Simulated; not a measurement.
System: C$_{2}$H$_{2}$, net charge 0, triplet state. SMILES of the parent species: C#C
Structure (B3LYP-D3(BJ)/def2-TZVP minimum search):
```
C
C 1 1.3238
H 1 1.0925 2 128.66
H 2 1.0925 1 128.66 3 0.00
```
Charge 0, spin multiplicity 3.

Parts of the frozen-core correlation energy in cc-pVDZ (hartree). Frozen orbitals: 2; correlated occupied orbitals by spin: 6 and 4; virtual: 30 and 32.

| term | value |
|---|---|
| reference (HF) | -76.72961 |
| MP2 opposite-spin | -0.15888 |
| MP2 same-spin | [?] |
| CCSD correlation | -0.23918 |
| (T) | -0.00870 |
| CCSDT minus CCSD(T) | -0.00168 |
| CCSDT(Q) minus CCSD(T) | -0.00232 |
| T1 diagnostic | [?] |
| largest doubles amplitude | [?] |
| <S^2> of the reference | 2.005 |

**Question.** Some entries are withheld; supply them.

**Answer.** 
- MP2 same-spin, value: -0.04841
- T1 diagnostic, value: 0.015
- largest doubles amplitude, value: 0.139
